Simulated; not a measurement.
System: cuprite Ag2O. Method: r²SCAN-D4 (plane waves, PAW).

Settings: plane-wave cutoff 560 eV, 8×8×8 k mesh, Fermi–Dirac smearing 0.01 eV, no spin polarisation, scalar-relativistic PAW data made under PBE.

Pressure at four volumes; x = ln(V/17.694 Å³). One pressure is withheld.

```json
[
 {"V (Å³/atom)": "16.633", "x": "-0.0618", "P (GPa)": "6.24"},
 {"V (Å³/atom)": "17.694", "x": "0.0000", "P (GPa)": "0.00"},
 {"V (Å³/atom)": "18.402", "x": "0.0392", "P (GPa)": "-3.06"},
 {"V (Å³/atom)": "18.756", "x": "0.0583", "P (GPa)": "?"}
]
```

Pass a parabola P(x) through the three rows shown, estimate the bulk modulus and its pressure derivative near zero pressure, and predict the withheld pressure.

Slopes between the rows: (0.00 − (6.24))/(0.0000 − (-0.0618)) = -100.97 and (-3.06 − (0.00))/(0.0392 − (0.0000)) = -78.06 GPa. Their difference over the span 0.1010 is c = 22.91/0.1010 = 226.8 GPa, so P(x) = 6.24 + (-100.97)(x − (-0.0618)) + 226.8 (x − (-0.0618))(x − (0.0000)). At the middle row B = −dP/dx = −[-100.97 + 226.8 × 0.0618] = 87.0 GPa, and B′ = dB/dP = 2c/B = 5.2. At x = 0.0583 the parabola gives -4.30 GPa; the run gives -4.33 GPa. The Birch–Murnaghan fit to the energies at all volumes has B0 = 86.1 GPa and B′ = 5.1.
